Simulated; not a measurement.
SiMe2H2 (C₂H₈Si). The state is a singlet with charge 0. Geometry relaxed at PBE-D4/def2-TZVP.

```xyz
11

Si   -0.0971   -0.6636   -0.2916
C     1.5248    0.2920   -0.3453
H     2.3061   -0.2826   -0.8631
H     1.8826    0.5122    0.6713
H     1.3980    1.2473   -0.8756
C    -1.4372    0.3065    0.6084
H    -2.3827   -0.2538    0.6333
H    -1.6255    1.2683    0.1090
H    -1.1384    0.5150    1.6462
H     0.1184   -1.9786    0.3982
H    -0.5490   -0.9626   -1.6908
```

(1) Estimate the harmonic wavenumbers at RKS PBE-D4/def2-TZVP (unscaled). Is this a minimum?

Results:

(1) 153, 169, 202, 448, 564, 621, 640, 709, 833, 852, 862, 889, 924, 1230, 1237, 1403, 1405, 1412, 1417, 2136, 2137, 2972, 2972, 3050, 3051, 3055, 3056 cm⁻¹. Yes, no mode is imaginary beyond noise. Zero-point energy 229.7 kJ/mol. It took 45 s on 4 threads of Arm Neoverse V1 on a shared host.
